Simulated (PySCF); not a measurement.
Geometries of 4 isomers of C5H4S, from PBE0-D3(BJ)/def2-SVP geometry optimisation, gas phase in PySCF. One conformer each, no zero-point energy, no frequencies.

Question: Which isomer lies lowest at this level?
A.
```xyz
10
angstrom
C      2.866   -0.354    0.006
C      1.659   -0.493   -0.017
C      0.259   -0.678   -0.052
C     -0.648    0.279    0.272
C     -2.064    0.027    0.218
S     -3.218    1.111    0.598
H      3.933   -0.224    0.029
H     -0.101   -1.668   -0.363
H     -0.320    1.274    0.586
H     -2.346   -0.989   -0.106
```
B.
```xyz
10
angstrom
S      2.772   -0.181    0.200
C      1.155   -0.075    0.082
C      0.196   -1.200    0.068
C     -1.042   -0.676   -0.041
C     -0.942    0.805   -0.101
C      0.357    1.164   -0.029
H      0.492   -2.245    0.135
H     -1.982   -1.230   -0.080
H     -1.798    1.476   -0.190
H      0.792    2.161   -0.044
```
C.
```xyz
10
angstrom
C      2.069   -0.377    0.145
C      0.904   -0.042    0.062
C     -0.473    0.304   -0.025
C     -1.536   -0.748    0.196
C     -0.801    1.561   -0.306
S     -1.202    3.026   -0.635
H      3.101   -0.663    0.217
H     -2.543   -0.322    0.092
H     -1.439   -1.179    1.204
H     -1.421   -1.562   -0.536
```
D.
```xyz
10
angstrom
C      2.020   -0.757    1.307
C      1.180   -0.760    0.430
C      0.193   -0.762   -0.600
S      0.357   -1.752   -1.900
C     -0.952    0.139   -0.463
C     -1.140    0.972    0.571
H      2.781   -0.778    2.067
H     -1.668    0.085   -1.288
H     -0.425    1.026    1.396
H     -2.018    1.621    0.615
```

Answer: B. That is cyclopentadienethione, `S=C1C=CC=C1`, 36.0 kcal/mol below the next.

```tsv
SMILES	atoms numbered as above	E (Eh)	relative (kcal/mol)	relative (kJ/mol)	dipole (D)
S=C1C=CC=C1	[S:1]=[C:2]1[CH:3]=[CH:4][CH:5]=[CH:6]1	-590.44297	0.0	0.0	2.19
C#C/C=C/C=S	[CH:1]#[C:2]/[CH:3]=[CH:4]/[CH:5]=[S:6]	-590.38566	36.0	150.5	2.93
C#CC(=S)C=C	[CH:1]#[C:2][C:3](=[S:4])[CH:5]=[CH2:6]	-590.38187	38.3	160.4	2.86
C#CC(C)=C=S	[CH:1]#[C:2][C:3]([CH3:4])=[C:5]=[S:6]	-590.37986	39.6	165.7	0.97
```

As drawn, the highest has a C≡C bond and cumulated double bonds, which the lowest lacks.

Cost: 4 timed runs behind this (PBE0-D3(BJ)/def2-SVP geometry optimisation; inputs of 10 atoms) needed 20 to 70 s of wall time each, on one thread (processor not recorded).
